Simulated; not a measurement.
Input file for the program: R-B2PLYP/def2-TZVPPD on CHN (SMILES C#N) with ghost functions. Files ending in .json are basis or fitting sets from the Basis Set Exchange.

Input:
```yaml
crystal:
  periodic: [false, false, false]
  atoms:
    - {symbol: C, position_ang: [-1.24173655, 1.04102897, 0.17973314]}
    - {symbol: N, position_ang: [-1.98824096, 1.38178261, -0.62158182]}
    - {symbol: H, position_ang: [-0.54110061, 0.72179297, 0.93158787]}
basis:
  gaussian:
    orbitals: def2-TZVPPD.json
    ghost_atoms:
      - {symbol: O, position_ang: [0.74738692, 0.10192979, 2.37386267]}
      - {symbol: Si, position_ang: [0.30835326, -0.82291889, 3.68772311]}
      - {symbol: H, position_ang: [1.66674868, 0.36897394, 2.29094090]}
      - {symbol: H, position_ang: [1.05209503, -2.10339029, 3.70245523]}
      - {symbol: H, position_ang: [-1.13649673, -1.06119779, 3.51609245]}
      - {symbol: H, position_ang: [0.57244258, -0.09987054, 4.95279636]}
hamiltonian:
  xc: {name: B2PLYP}
magnetization: {spin_polarized: false}
correlation: {electrons: outside_noble_gas}
scf: {lower_state_search: off}
```

Program output:

```
Functional definition: B2PLYP
[...]
these checks for a lower state are left out or cut short: stability, starts, cluster_reference, orbital_swaps, neighbouring_geometries, increment
integrals: 0.52 GiB planned
1430 factors; integrals over basis functions are off by at most 1.1e-3 eV
mean field: 1.03 GiB planned
mean field evaluation 1: about -2535.6229 eV, gradient 3.5e1 eV
mean field evaluation 2: about -2535.6237 eV, gradient 3.5e1 eV
mean field evaluation 4: about -2538.1027 eV, gradient 7.5e0 eV
mean field evaluation 8: about -2538.2227 eV, gradient 3.6e-2 eV
mean field -2538.22269073 eV, -93.2779634151 hartree, gradient 4.8e-6 eV, S^2 0.000000; 0 other end points of the search recorded, 0 dependent functions left out
2 core orbitals not correlated
reference -2538.22280547 eV, -93.2779676318 hartree; 5, 5 occupied and 240, 240 virtual orbitals, 1430 factors
second order -11.66763062 eV of doubles, -0.00000000 eV of singles
Total energy: -2541.37306574 eV, -93.3937375612 hartree
Checks for a lower state left out: stability, starts, cluster_reference, orbital_swaps, neighbouring_geometries, increment
```

The run converged.

Cost: very roughly 8 core-seconds.
